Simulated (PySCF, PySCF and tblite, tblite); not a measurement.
# HCF2CH2OH (C2H4F2O): conformers and averaged spectra, part 2 of 4

PySCF and tblite. Atoms count from 0. The steps go on from the part before.

## 12. Shieldings, conformer 3: KT2/pcSseg-1

What the job is given:

```
{"job": {"xc": "KT2", "basis": "pcSseg-1", "kind": "nmr", "pop": false}, "charge": 0, "multiplicity": 1}
O      0.169195    -1.540673    -0.422898
C     -0.354863    -0.252388    -0.504082
C      0.133343     0.652395     0.608315
F     -0.276776     0.193545     1.805785
F     -0.385440     1.889361     0.429654
H      1.092517    -1.520404    -0.693729
H     -0.143552     0.250700    -1.466974
H     -1.449215    -0.325437    -0.403872
H      1.237065     0.738406     0.635102
```

Output:

```text
coarse grid: 7912 points
cycle   1  E = -358.1502693267  dE =  6.745e-01  |g| = 1.063e+00  |ddm| = 2.444e+00
cycle   2  E = -357.6740661870  dE =  4.762e-01  |g| = 1.970e+00  |ddm| = 2.090e+00
cycle   3  E = -358.3280200337  dE = -6.540e-01  |g| = 1.327e-01  |ddm| = 1.554e+00
cycle   4  E = -358.3309434498  dE = -2.923e-03  |g| = 7.717e-02  |ddm| = 1.550e-01
cycle   5  E = -358.3319943331  dE = -1.051e-03  |g| = 2.117e-02  |ddm| = 5.759e-02
cycle   6  E = -358.3320587212  dE = -6.439e-05  |g| = 7.120e-03  |ddm| = 1.620e-02
cycle   7  E = -358.3320680329  dE = -9.312e-06  |g| = 1.037e-03  |ddm| = 5.648e-03
final grid: 78320 points
cycle   8  E = -358.4581730517  dE = -1.208e-04  |g| = 3.468e-02  |ddm| = 4.216e-02
cycle   9  E = -358.4577643765  dE =  4.087e-04  |g| = 6.187e-02  |ddm| = 5.256e-02
cycle  10  E = -358.4583521102  dE = -5.877e-04  |g| = 8.849e-04  |ddm| = 3.505e-02
cycle  11  E = -358.4583522191  dE = -1.089e-07  |g| = 4.432e-04  |ddm| = 7.810e-04
cycle  12  E = -358.4583522522  dE = -3.308e-08  |g| = 9.315e-05  |ddm| = 3.471e-04
cycle  13  E = -358.4583522537  dE = -1.473e-09  |g| = 1.541e-05  |ddm| = 6.548e-05
cycle  14  E = -358.4583522537  dE = -5.070e-11  |g| = 6.627e-06  |ddm| = 1.761e-05
converged SCF energy = -358.4583522537

GIAO shielding tensors (ppm)
atom      isotropic    diamagn.    paramagn.     s11        s22        s33       span
  0 O      309.095     386.059     -76.965    272.126    293.287    361.871     89.745
  1 C      115.315     246.548    -131.233     89.673    108.236    148.035     58.362
  2 C       63.802     242.562    -178.760     47.644     69.229     74.534     26.890
  3 F      294.043     473.459    -179.416    206.387    318.136    357.606    151.218
  4 F      304.504     472.767    -168.264    207.453    321.251    384.806    177.353
  5 H       31.566      31.337       0.229     22.873     28.562     43.264     20.391
  6 H       27.469      29.525      -2.056     23.056     27.919     31.432      8.376
  7 H       27.606      28.330      -0.724     24.275     27.656     30.888      6.613
  8 H       25.535      28.788      -3.253     23.149     24.882     28.573      5.423
```

Wall time 7.7 s (1 thread of Intel Xeon Platinum 8375C at 2.90GHz, shared host); peak memory 0.44 GiB.

This run: HOMO -6.84 eV, LUMO -0.01 eV; dipole 2.51 D.

## 13. Single-point energy, conformer 3: r2SCAN/def2-TZVP

The job, as its differences from that of step 12:

```diff
@@ -1,2 +1,2 @@
-{"job": {"xc": "KT2", "basis": "pcSseg-1", "kind": "nmr", "pop": false}, "charge": 0, "multiplicity": 1}
+{"job": {"xc": "r2SCAN", "basis": "def2-TZVP", "kind": "sp"}, "charge": 0, "multiplicity": 1}
 O      0.169195    -1.540673    -0.422898
```

Output:

```text
coarse grid: 36032 points
cycle   1  E = -353.3756546393  dE =  6.025e-01  |g| = 8.996e-01  |ddm| = 2.188e+00
cycle   2  E = -353.0841131191  dE =  2.915e-01  |g| = 1.598e+00  |ddm| = 1.646e+00
cycle   3  E = -353.5032410752  dE = -4.191e-01  |g| = 1.015e-01  |ddm| = 1.177e+00
cycle   4  E = -353.5048033192  dE = -1.562e-03  |g| = 6.014e-02  |ddm| = 1.090e-01
cycle   5  E = -353.5054157513  dE = -6.124e-04  |g| = 1.491e-02  |ddm| = 4.151e-02
cycle   6  E = -353.5054453502  dE = -2.960e-05  |g| = 5.412e-03  |ddm| = 1.084e-02
cycle   7  E = -353.5054507111  dE = -5.361e-06  |g| = 6.904e-04  |ddm| = 3.955e-03
final grid: 78320 points
cycle   8  E = -353.5054894201  dE = -1.240e-06  |g| = 2.291e-03  |ddm| = 4.284e-03
cycle   9  E = -353.5054878884  dE =  1.532e-06  |g| = 3.760e-03  |ddm| = 3.289e-03
cycle  10  E = -353.5054902145  dE = -2.326e-06  |g| = 2.563e-04  |ddm| = 2.220e-03
cycle  11  E = -353.5054902266  dE = -1.212e-08  |g| = 9.128e-05  |ddm| = 2.672e-04
cycle  12  E = -353.5054902281  dE = -1.510e-09  |g| = 2.877e-05  |ddm| = 6.707e-05
cycle  13  E = -353.5054902283  dE = -1.077e-10  |g| = 7.353e-06  |ddm| = 1.811e-05
converged SCF energy = -353.5054902283
```

It took 15 s on 1 thread of Intel Xeon Platinum 8375C at 2.90GHz, shared host; peak memory 0.59 GiB.

Key values: HOMO -7.13 eV, LUMO 0.50 eV; dipole 2.58 D.

## 14. Shieldings, conformer 4: KT2/pcSseg-1

What the job is given:

```
{"job": {"xc": "KT2", "basis": "pcSseg-1", "kind": "nmr", "pop": false}, "charge": 0, "multiplicity": 1}
O     -0.852376     1.262684    -0.436952
C     -0.714654    -0.070105    -0.065067
C      0.735662    -0.478826     0.045240
F      1.355307     0.376934     0.905431
F      1.363788    -0.379438    -1.141429
H     -0.318215     1.786854     0.171793
H     -1.200865    -0.303602     0.904648
H     -1.197827    -0.694263    -0.832590
H      0.863978    -1.507252     0.428854
```

Output:

```text
coarse grid: 7912 points
cycle   1  E = -358.1502432858  dE =  6.765e-01  |g| = 1.068e+00  |ddm| = 2.436e+00
cycle   2  E = -357.6290795183  dE =  5.212e-01  |g| = 2.025e+00  |ddm| = 2.250e+00
cycle   3  E = -358.3295125744  dE = -7.004e-01  |g| = 1.344e-01  |ddm| = 1.752e+00
cycle   4  E = -358.3327777889  dE = -3.265e-03  |g| = 7.098e-02  |ddm| = 1.565e-01
cycle   5  E = -358.3337192613  dE = -9.415e-04  |g| = 1.948e-02  |ddm| = 5.257e-02
cycle   6  E = -358.3337776933  dE = -5.843e-05  |g| = 6.958e-03  |ddm| = 1.458e-02
cycle   7  E = -358.3337865319  dE = -8.839e-06  |g| = 1.178e-03  |ddm| = 5.572e-03
final grid: 78320 points
cycle   8  E = -358.4607810077  dE = -1.357e-04  |g| = 3.425e-02  |ddm| = 4.088e-02
cycle   9  E = -358.4603918831  dE =  3.891e-04  |g| = 6.064e-02  |ddm| = 5.150e-02
cycle  10  E = -358.4609548835  dE = -5.630e-04  |g| = 1.122e-03  |ddm| = 3.417e-02
cycle  11  E = -358.4609550464  dE = -1.628e-07  |g| = 6.492e-04  |ddm| = 1.202e-03
cycle  12  E = -358.4609551216  dE = -7.519e-08  |g| = 9.313e-05  |ddm| = 4.838e-04
cycle  13  E = -358.4609551231  dE = -1.537e-09  |g| = 2.357e-05  |ddm| = 8.396e-05
cycle  14  E = -358.4609551232  dE = -1.185e-10  |g| = 7.463e-06  |ddm| = 2.246e-05
converged SCF energy = -358.4609551232

GIAO shielding tensors (ppm)
atom      isotropic    diamagn.    paramagn.     s11        s22        s33       span
  0 O      323.515     386.857     -63.342    279.293    322.170    369.083     89.790
  1 C      115.940     246.321    -130.381     97.566    106.668    143.585     46.019
  2 C       64.644     240.933    -176.289     42.186     67.848     83.899     41.714
  3 F      313.641     474.863    -161.221    192.050    321.376    427.497    235.447
  4 F      301.035     473.479    -172.444    188.026    307.093    407.987    219.961
  5 H       30.553      31.652      -1.099     20.668     29.709     41.281     20.613
  6 H       27.277      29.088      -1.812     23.391     25.962     32.477      9.085
  7 H       27.428      28.443      -1.015     24.509     26.158     31.616      7.107
  8 H       25.342      28.198      -2.856     22.379     24.685     28.962      6.583
```

It took 7.7 s on 1 thread of Intel Xeon Platinum 8375C at 2.90GHz, shared host; peak memory 0.44 GiB.

Key values: HOMO -6.74 eV, LUMO 0.42 eV; dipole 2.08 D.

## 15. Single-point energy, conformer 4: r2SCAN/def2-TZVP

The job, as its differences from that of step 14:

```diff
@@ -1,2 +1,2 @@
-{"job": {"xc": "KT2", "basis": "pcSseg-1", "kind": "nmr", "pop": false}, "charge": 0, "multiplicity": 1}
+{"job": {"xc": "r2SCAN", "basis": "def2-TZVP", "kind": "sp"}, "charge": 0, "multiplicity": 1}
 O     -0.852376     1.262684    -0.436952
```

Output:

```text
coarse grid: 36032 points
cycle   1  E = -353.3761340381  dE =  6.032e-01  |g| = 9.054e-01  |ddm| = 2.190e+00
cycle   2  E = -353.0613563804  dE =  3.148e-01  |g| = 1.636e+00  |ddm| = 1.663e+00
cycle   3  E = -353.5052550859  dE = -4.439e-01  |g| = 1.028e-01  |ddm| = 1.220e+00
cycle   4  E = -353.5070251395  dE = -1.770e-03  |g| = 5.430e-02  |ddm| = 1.039e-01
cycle   5  E = -353.5075474002  dE = -5.223e-04  |g| = 1.404e-02  |ddm| = 3.605e-02
cycle   6  E = -353.5075767807  dE = -2.938e-05  |g| = 4.770e-03  |ddm| = 1.107e-02
cycle   7  E = -353.5075808596  dE = -4.079e-06  |g| = 8.339e-04  |ddm| = 3.628e-03
final grid: 78320 points
cycle   8  E = -353.5075896668  dE = -1.263e-06  |g| = 2.217e-03  |ddm| = 4.532e-03
cycle   9  E = -353.5075881978  dE =  1.469e-06  |g| = 3.682e-03  |ddm| = 3.130e-03
cycle  10  E = -353.5075903995  dE = -2.202e-06  |g| = 2.311e-04  |ddm| = 2.114e-03
cycle  11  E = -353.5075904092  dE = -9.691e-09  |g| = 8.600e-05  |ddm| = 2.235e-04
cycle  12  E = -353.5075904106  dE = -1.467e-09  |g| = 2.162e-05  |ddm| = 5.410e-05
cycle  13  E = -353.5075904107  dE = -6.060e-11  |g| = 6.411e-06  |ddm| = 1.511e-05
converged SCF energy = -353.5075904107
```

It took 15 s on 1 thread of Intel Xeon Platinum 8375C at 2.90GHz, shared host; peak memory 0.59 GiB.

In short: HOMO -7.05 eV, LUMO 0.85 eV; dipole 2.10 D.

## 16. Couplings, conformer 1: B3LYP/pcJ-1

What the job is given:

```
{"job": {"xc": "B3LYP", "basis": "pcJ-1", "kind": "j"}, "charge": 0, "multiplicity": 1}
O     -1.404379    -0.495349     0.625842
C     -0.188851    -0.685312    -0.024719
C      0.650427     0.570243     0.004280
F     -0.038188     1.565442    -0.614783
F      1.800051     0.373270    -0.670869
H     -1.874036     0.207749     0.162369
H      0.356624    -1.489606     0.491290
H     -0.295180    -0.983092    -1.087293
H      0.883925     0.909660     1.028579
```

Output:

```text
coarse grid: 7912 points
cycle   1  E = -353.3457812446  dE =  6.172e-01  |g| = 9.080e-01  |ddm| = 2.259e+00
cycle   2  E = -353.1644592901  dE =  1.813e-01  |g| = 1.412e+00  |ddm| = 1.266e+00
cycle   3  E = -353.4750222574  dE = -3.106e-01  |g| = 6.563e-02  |ddm| = 8.222e-01
cycle   4  E = -353.4756380320  dE = -6.158e-04  |g| = 3.539e-02  |ddm| = 6.027e-02
cycle   5  E = -353.4758765337  dE = -2.385e-04  |g| = 8.422e-03  |ddm| = 2.434e-02
cycle   6  E = -353.4758858457  dE = -9.312e-06  |g| = 2.950e-03  |ddm| = 4.955e-03
final grid: 78320 points
cycle   7  E = -353.5294236605  dE = -1.495e-04  |g| = 6.679e-03  |ddm| = 1.299e-02
cycle   8  E = -353.5294156995  dE =  7.961e-06  |g| = 9.647e-03  |ddm| = 7.632e-03
cycle   9  E = -353.5294293667  dE = -1.367e-05  |g| = 5.533e-04  |ddm| = 4.921e-03
cycle  10  E = -353.5294294051  dE = -3.840e-08  |g| = 2.090e-04  |ddm| = 3.856e-04
cycle  11  E = -353.5294294121  dE = -6.988e-09  |g| = 4.390e-05  |ddm| = 1.426e-04
cycle  12  E = -353.5294294123  dE = -2.386e-10  |g| = 1.286e-05  |ddm| = 2.636e-05
converged SCF energy = -353.5294294123

Indirect spin-spin couplings (Hz)
  i      j    bonds     total        FC       PSO       DSO        SD
  0 O    1 C    1     19.198    21.474    -0.545    -0.109    -1.622
  0 O    2 C    2     -0.870    -1.424     0.536    -0.018     0.036
  0 O    3 F    3      3.300     1.547     1.556     0.032     0.166
  0 O    4 F    3      6.443     5.240     2.859     0.224    -1.880
  0 O    5 H    1    -72.586   -60.362   -11.674    -0.360    -0.190
  0 O    6 H    2    -14.419   -13.839    -0.827     0.117     0.131
  0 O    7 H    2     -2.472    -2.138    -0.701     0.192     0.175
  0 O    8 H    3     -0.303    -0.328    -0.007     0.017     0.015
  1 C    2 C    1     51.364    50.964    -1.224     0.341     1.283
  1 C    3 F    2     24.583    23.856    -0.734     0.027     1.434
  1 C    4 F    2     30.252    35.018    -4.867     0.030     0.071
  1 C    5 H    2     -3.284    -3.388     0.553    -0.463     0.014
  1 C    6 H    1    150.258   149.097    -0.020     1.065     0.116
  1 C    7 H    1    145.420   144.240    -0.038     1.118     0.100
  1 C    8 H    2      4.802     4.864    -0.051    -0.046     0.035
  2 C    3 F    1   -294.080  -298.632   -10.914     1.041    14.424
  2 C    4 F    1   -308.689  -309.239   -13.840     1.008    13.382
  2 C    5 H    3      0.624     0.792    -0.263     0.135    -0.040
  2 C    6 H    2      1.259     1.200    -0.188     0.151     0.096
  2 C    7 H    2     -6.866    -6.963    -0.118     0.146     0.068
  2 C    8 H    1    189.626   188.989    -1.133     1.494     0.277
  3 F    4 F    2    271.410    46.760   138.533    -0.702    86.819
  3 F    5 H    4     -0.726    -0.881    -1.193     1.766    -0.418
  3 F    6 H    3     33.837    35.066     1.157    -2.198    -0.187
  3 F    7 H    3     16.265    15.603     1.060    -0.098    -0.300
  3 F    8 H    2     67.896    70.851     1.421    -0.898    -3.478
  4 F    5 H    4     -2.925    -1.165     0.142    -1.579    -0.322
  4 F    6 H    3     -1.298    -1.896     1.176    -0.143    -0.436
  4 F    7 H    3      4.822     5.575    -0.348     0.147    -0.551
  4 F    8 H    2     63.049    65.611     1.857    -1.093    -3.326
  5 H    6 H    3     17.911    17.949     4.415    -4.479     0.026
  5 H    7 H    3      1.924     1.984     0.569    -0.705     0.076
  5 H    8 H    4     -0.266    -0.089     0.639    -0.822     0.005
  6 H    7 H    2    -13.746   -14.186     1.834    -1.731     0.336
  6 H    8 H    3      2.684     2.552     0.168    -0.146     0.110
  7 H    8 H    3      9.084     9.181     2.750    -2.869     0.021
```

It took 17 s on 1 thread of Intel Xeon Platinum 8375C at 2.90GHz, shared host; peak memory 0.72 GiB.

Key values: HOMO -8.13 eV, LUMO 1.09 eV; dipole 0.39 D.

## 17. Couplings, conformer 2: B3LYP/pcJ-1

What the job is given:

```
{"job": {"xc": "B3LYP", "basis": "pcJ-1", "kind": "j"}, "charge": 0, "multiplicity": 1}
O     -0.594713     1.394579     0.186103
C      0.302799     0.427681    -0.265351
C     -0.190404    -0.917283     0.208434
F     -0.061196    -1.024084     1.545484
F      0.559133    -1.887777    -0.362270
H     -0.228823     2.265081     0.008380
H      0.372960     0.382748    -1.369793
H      1.326932     0.557029     0.135167
H     -1.251259    -1.080206    -0.052259
```

Output:

```text
coarse grid: 7912 points
cycle   1  E = -353.3430595014  dE =  6.235e-01  |g| = 9.073e-01  |ddm| = 2.258e+00
cycle   2  E = -353.1745197604  dE =  1.685e-01  |g| = 1.389e+00  |ddm| = 1.340e+00
cycle   3  E = -353.4723675631  dE = -2.978e-01  |g| = 6.634e-02  |ddm| = 8.718e-01
cycle   4  E = -353.4729565467  dE = -5.890e-04  |g| = 3.683e-02  |ddm| = 5.743e-02
cycle   5  E = -353.4732084838  dE = -2.519e-04  |g| = 8.364e-03  |ddm| = 2.442e-02
cycle   6  E = -353.4732170561  dE = -8.572e-06  |g| = 3.123e-03  |ddm| = 5.138e-03
final grid: 78320 points
cycle   7  E = -353.5256807622  dE = -1.488e-04  |g| = 6.950e-03  |ddm| = 1.284e-02
cycle   8  E = -353.5256724788  dE =  8.283e-06  |g| = 1.013e-02  |ddm| = 7.909e-03
cycle   9  E = -353.5256869810  dE = -1.450e-05  |g| = 4.562e-04  |ddm| = 5.023e-03
cycle  10  E = -353.5256870004  dE = -1.940e-08  |g| = 2.414e-04  |ddm| = 3.714e-04
cycle  11  E = -353.5256870101  dE = -9.690e-09  |g| = 4.406e-05  |ddm| = 1.597e-04
cycle  12  E = -353.5256870103  dE = -2.319e-10  |g| = 1.294e-05  |ddm| = 2.879e-05
converged SCF energy = -353.5256870103

Indirect spin-spin couplings (Hz)
  i      j    bonds     total        FC       PSO       DSO        SD
  0 O    1 C    1     17.278    19.914    -0.894    -0.110    -1.633
  0 O    2 C    2    -16.096   -16.361     0.269    -0.037     0.033
  0 O    3 F    3      2.201     1.355     0.808     0.004     0.033
  0 O    4 F    3     -2.743    -4.857     2.283     0.208    -0.376
  0 O    5 H    1    -77.536   -64.742   -12.189    -0.322    -0.284
  0 O    6 H    2     -3.324    -3.002    -0.705     0.191     0.193
  0 O    7 H    2     -2.155    -1.821    -0.696     0.191     0.171
  0 O    8 H    3     -0.986    -0.923    -0.050    -0.072     0.059
  1 C    2 C    1     56.914    56.554    -1.272     0.343     1.289
  1 C    3 F    2     23.617    23.406    -1.364     0.006     1.569
  1 C    4 F    2     35.969    41.145    -5.230     0.040     0.014
  1 C    5 H    2     -2.202    -2.326     0.635    -0.561     0.051
  1 C    6 H    1    145.513   144.314     0.016     1.079     0.104
  1 C    7 H    1    144.344   143.144    -0.027     1.113     0.114
  1 C    8 H    2      3.772     3.835    -0.074    -0.032     0.044
  2 C    3 F    1   -310.374  -307.999   -16.093     1.039    12.679
  2 C    4 F    1   -291.976  -296.758   -10.447     1.020    14.210
  2 C    5 H    3     15.191    15.129     0.643    -0.631     0.051
  2 C    6 H    2     -0.206    -0.264    -0.215     0.176     0.098
  2 C    7 H    2     -8.247    -8.348    -0.144     0.156     0.089
  2 C    8 H    1    188.535   187.870    -1.123     1.514     0.274
  3 F    4 F    2    261.126    46.012   129.545    -0.727    86.296
  3 F    5 H    4     -0.415    -0.497     2.157    -1.940    -0.135
  3 F    6 H    3     33.302    34.718     0.935    -2.170    -0.181
  3 F    7 H    3     18.865    18.665     0.453     0.161    -0.415
  3 F    8 H    2     65.852    68.811     1.408    -0.958    -3.409
  4 F    5 H    4      4.722     5.207     1.411    -1.963     0.067
  4 F    6 H    3      2.420     2.046     0.839     0.241    -0.706
  4 F    7 H    3      1.385     2.069    -0.109    -0.120    -0.455
  4 F    8 H    2     61.256    63.691     1.982    -1.049    -3.367
  5 H    6 H    3      0.304     0.476     1.176    -1.371     0.023
  5 H    7 H    3      2.970     2.993     0.501    -0.650     0.125
  5 H    8 H    4     -0.673    -0.577     2.564    -2.646    -0.015
  6 H    7 H    2     -9.440    -9.904     1.846    -1.723     0.341
  6 H    8 H    3      1.586     1.507     0.390    -0.396     0.084
  7 H    8 H    3      8.420     8.515     2.753    -2.876     0.028
```

Wall time 17 s (1 thread of Intel Xeon Platinum 8375C at 2.90GHz, shared host); peak memory 0.76 GiB.

In short: HOMO -8.14 eV, LUMO 0.67 eV; dipole 2.70 D.

## 18. Couplings, conformer 3: B3LYP/pcJ-1

What the job is given:

```
{"job": {"xc": "B3LYP", "basis": "pcJ-1", "kind": "j"}, "charge": 0, "multiplicity": 1}
O      0.169195    -1.540673    -0.422898
C     -0.354863    -0.252388    -0.504082
C      0.133343     0.652395     0.608315
F     -0.276776     0.193545     1.805785
F     -0.385440     1.889361     0.429654
H      1.092517    -1.520404    -0.693729
H     -0.143552     0.250700    -1.466974
H     -1.449215    -0.325437    -0.403872
H      1.237065     0.738406     0.635102
```

Output:

```text
coarse grid: 7912 points
cycle   1  E = -353.3382831187  dE =  6.229e-01  |g| = 9.192e-01  |ddm| = 2.258e+00
cycle   2  E = -353.1450374278  dE =  1.932e-01  |g| = 1.446e+00  |ddm| = 1.335e+00
cycle   3  E = -353.4720256454  dE = -3.270e-01  |g| = 6.918e-02  |ddm| = 8.637e-01
cycle   4  E = -353.4726654747  dE = -6.398e-04  |g| = 4.022e-02  |ddm| = 6.461e-02
cycle   5  E = -353.4729507639  dE = -2.853e-04  |g| = 9.481e-03  |ddm| = 2.669e-02
cycle   6  E = -353.4729613825  dE = -1.062e-05  |g| = 3.475e-03  |ddm| = 5.975e-03
cycle   7  E = -353.4729634076  dE = -2.025e-06  |g| = 3.748e-04  |ddm| = 2.265e-03
final grid: 78320 points
cycle   8  E = -353.5251771978  dE = -1.497e-04  |g| = 6.139e-03  |ddm| = 1.326e-02
cycle   9  E = -353.5251713797  dE =  5.818e-06  |g| = 8.529e-03  |ddm| = 7.864e-03
cycle  10  E = -353.5251830951  dE = -1.172e-05  |g| = 6.094e-04  |ddm| = 4.509e-03
cycle  11  E = -353.5251831200  dE = -2.495e-08  |g| = 4.014e-04  |ddm| = 5.938e-04
cycle  12  E = -353.5251831512  dE = -3.117e-08  |g| = 3.086e-05  |ddm| = 2.628e-04
cycle  13  E = -353.5251831513  dE = -1.083e-10  |g| = 1.806e-05  |ddm| = 2.969e-05
converged SCF energy = -353.5251831513

Indirect spin-spin couplings (Hz)
  i      j    bonds     total        FC       PSO       DSO        SD
  0 O    1 C    1     19.181    21.509    -0.605    -0.108    -1.615
  0 O    2 C    2     -0.767    -1.538     0.793    -0.018    -0.004
  0 O    3 F    3      2.090     0.648     1.100     0.019     0.324
  0 O    4 F    3      7.842     5.895     3.532     0.218    -1.802
  0 O    5 H    1    -71.258   -58.214   -12.430    -0.332    -0.283
  0 O    6 H    2     -2.089    -1.746    -0.714     0.207     0.164
  0 O    7 H    2    -15.422   -14.876    -0.785     0.101     0.137
  0 O    8 H    3     -0.972    -0.931    -0.126     0.028     0.058
  1 C    2 C    1     52.600    52.201    -1.215     0.341     1.273
  1 C    3 F    2     24.591    24.122    -1.163     0.009     1.623
  1 C    4 F    2     32.350    37.521    -5.115     0.042    -0.098
  1 C    5 H    2     -2.819    -2.883     0.600    -0.547     0.011
  1 C    6 H    1    143.259   142.020     0.070     1.076     0.093
  1 C    7 H    1    150.902   149.785    -0.118     1.106     0.129
  1 C    8 H    2      4.782     4.844    -0.069    -0.037     0.044
  2 C    3 F    1   -312.276  -308.956   -16.772     1.030    12.422
  2 C    4 F    1   -302.583  -306.341   -11.277     1.013    14.022
  2 C    5 H    3     -0.839    -0.772    -0.106     0.056    -0.017
  2 C    6 H    2      4.729     4.679    -0.200     0.166     0.085
  2 C    7 H    2     -8.236    -8.351    -0.113     0.154     0.073
  2 C    8 H    1    181.220   180.601    -1.084     1.507     0.195
  3 F    4 F    2    260.867    44.280   131.123    -0.741    86.206
  3 F    5 H    4      0.417     0.065     1.770    -1.209    -0.208
  3 F    6 H    3     33.811    35.197     0.952    -2.165    -0.173
  3 F    7 H    3     17.527    17.253     0.589     0.096    -0.411
  3 F    8 H    2     65.875    68.838     1.400    -0.946    -3.417
  4 F    5 H    4     -1.382    -1.302     1.185    -1.425     0.160
  4 F    6 H    3      0.259    -0.117     0.841     0.177    -0.641
  4 F    7 H    3      2.275     2.897    -0.077    -0.065    -0.480
  4 F    8 H    2     60.918    63.282     2.071    -1.003    -3.432
  5 H    6 H    3      4.278     4.256     0.399    -0.517     0.140
  5 H    7 H    3     17.452    17.508     4.388    -4.457     0.014
  6 H    7 H    2    -14.536   -14.974     1.807    -1.702     0.332
  6 H    8 H    3      1.613     1.524     0.374    -0.373     0.089
  7 H    8 H    3      9.380     9.473     2.748    -2.868     0.027
```

Wall time 17 s (1 thread of Intel Xeon Platinum 8375C at 2.90GHz, shared host); peak memory 0.73 GiB.

Key values: HOMO -8.14 eV, LUMO 0.55 eV; dipole 2.70 D.

(Part 2 of 4 ends here.)
